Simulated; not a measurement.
A calculation on 1T (CdI2-type) HfTe₂ returned lattice constant a 3.872 Å, lattice parameter c 6.625 Å, equilibrium volume per atom 28.68 Å³/atom.

Question: Which level of theory produced these numbers?
A. PBEsol+SOC
B. rVV10
C. LDA
D. PBE-D4

Answer: A, PBEsol+SOC

The others give: rVV10 4.012 Å, 6.745 Å, 31.34 Å³/atom; PBE-D4 3.905 Å, 6.618 Å, 29.13 Å³/atom; LDA 3.837 Å, 6.507 Å, 27.65 Å³/atom.

Unless a cell is named, each level is at its own relaxed cell (LDA 27.65, PBE-D4 29.13, PBEsol+SOC 28.67, rVV10 31.34 Å³/atom).

Caveats: LDA has no dispersion term either, though it tends to give short spacings of layers, chains or molecules (LDA); the cell comes from a level without a dispersion term, which matters for the spacing of layers, chains or molecules (PBEsol+SOC); the relaxation could not lower the start's symmetry, so the cell can be a saddle point above a distorted one (rVV10, PBE-D4, LDA, PBEsol+SOC). The program's density-functional and Hartree–Fock values are scalar-relativistic unless marked +SOC, with PAW data made under PBE.
